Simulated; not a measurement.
Scan of H2Si, triplet (an excited state: the ground state is a singlet): symmetric bend, bond length relaxed. Scanned: H-Si-H angle. Other coordinates (Si-H bond length) were minimised at PBE0/def2-TZVP.

Computed with: UKS-PBE/def2-TZVP = unnamed code with unrestricted PBE/def2-TZVP; UKS-PBE0/def2-TZVP = unrestricted PBE0/def2-TZVP; FCI/def2-TZVP = full CI/def2-TZVP, frozen core.

Energies relative to the lowest point of each profile, in mEh; the last columns give the error against full CI:

| a / ° | UKS-PBE/def2-TZVP | UKS-PBE0/def2-TZVP | FCI/def2-TZVP | UKS-PBE/def2-TZVP − FCI/def2-TZVP | UKS-PBE0/def2-TZVP − FCI/def2-TZVP |
|---|---|---|---|---|---|
| 171.83 | 30.3 | 33.0 | 35.6 | -5.3 | -2.6 |
| 163.82 | 25.0 | 27.0 | 28.5 | -3.5 | -1.5 |
| 154.91 | 17.6 | 18.8 | 19.6 | -2.1 | -0.8 |
| 149.69 | 13.3 | 14.2 | 14.8 | -1.5 | -0.6 |
| 141.39 | 7.4 | 7.9 | 8.2 | -0.8 | -0.3 |
| 130.80 | 2.2 | 2.3 | 2.5 | -0.3 | -0.1 |
| 123.31 | 0.3 | 0.3 | 0.4 | -0.1 | 0.0 |
| 117 | 0.0 | 0.0 | 0.0 | 0.0 | 0.0 |
| 107.94 | 1.9 | 2.0 | 2.0 | 0.0 | 0.0 |
| 98.18 | 7.4 | 7.6 | 7.6 | -0.2 | 0.1 |
| 91.89 | 12.9 | 13.4 | 13.4 | -0.4 | 0.1 |
| 82.58 | 24.4 | 25.4 | 25.3 | -0.9 | 0.1 |
| 76.43 | 34.4 | 35.8 | 35.8 | -1.4 | 0.1 |
| 68.78 | 49.7 | 51.7 | 51.7 | -2.0 | 0.0 |

UKS-PBE/def2-TZVP is furthest from FCI/def2-TZVP at 171.83 (-5.3 mEh, below); its mean absolute error over the points is 1.3 mEh.

UKS-PBE0/def2-TZVP is furthest from FCI/def2-TZVP at 171.83 (-2.6 mEh, below); its mean absolute error over the points is 0.5 mEh.

The scan ran from 180.0 to 60.0; beyond the range shown the relaxed coordinates jump or full CI changes its symmetry label.
